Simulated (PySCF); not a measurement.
# Mayer bond orders and bond lengths

C₅H₁₀.
Numbering: `[CH3:1][C@@H:2]1[CH2:3][C@@H:4]1[CH3:5]` (hydrogens: H6, H7, H8 on C1; H9 on C2; H10, H11 on C3; H12 on C4; H13, H14, H15 on C5)

Cartesian coordinates in Å at the GFN2-xTB level; atoms count from 1:
```
atom  x, y, z in Å
C1     1.6236    0.3437   -0.2907
C2     0.6867    0.0213    0.8463
C3    -0.1367   -1.2338    0.8251
C4    -0.8070    0.1032    0.6975
C5    -1.4618    0.5126   -0.5979
H6     2.6159   -0.0524   -0.0797
H7     1.2770   -0.0908   -1.2241
H8     1.7088    1.4214   -0.4231
H9     1.0800    0.3220    1.8116
H10   -0.0819   -1.8474   -0.0619
H11   -0.2580   -1.8006    1.7358
H12   -1.3476    0.4553    1.5695
H13   -2.5137    0.2308   -0.5890
H14   -0.9896    0.0312   -1.4495
H15   -1.4000    1.5914   -0.7344
```

Bond orders from the PBE0/pcSseg-1 density (PySCF). Isolated species at its GFN2-xTB geometry, gas phase.

Problem. Where do the orders between heavy atoms depart from those drawn in the SMILES?

Solution. The largest departure is 0.067, at C4–C2 (drawn single, 0.933).

Problem. Give the Mayer order of every bond between heavy atoms, beside its length.

Solution. 
```
 bond  drawn as  length (Å)  Mayer order
C1–C2    single       1.508        1.049
C2–C3    single       1.501        0.942
C3–C4    single       1.501        0.942
C4–C5    single       1.508        1.049
C4–C2    single       1.503        0.933
```

Bonds between the same two heavy elements. C–C: lowest C4–C2 (0.933, 1.503 Å), highest C1–C2 and C4–C5 (1.049, 1.508 Å); in 6 of the 10 pairs the longer bond (by over 0.003 Å) has the higher order (by 0.02 or more). Bonds named together lie within 0.004.

Problem. And the bonds to hydrogen?

Solution. C–H: 0.96 (10 bonds).

Problem. Sum the orders of all bonds at each heavy atom with more than one neighbour and set the sums beside the valence in the SMILES.

Solution. C1 3.935 (drawn 4), C2 3.882 (drawn 4), C3 3.801 (drawn 4), C4 3.882 (drawn 4), C5 3.935 (drawn 4). Orders between atoms that aren't bonded are not in these sums.

For a closed shell the Mayer order of atoms A and B is Σ (PS)μν (PS)νμ over the basis functions μ on A and ν on B, with P the density and S the overlap matrix.

The run behind these numbers computed NMR shieldings as well. Time: 11 s. Hardware: one thread, Arm Neoverse V1, shared host.
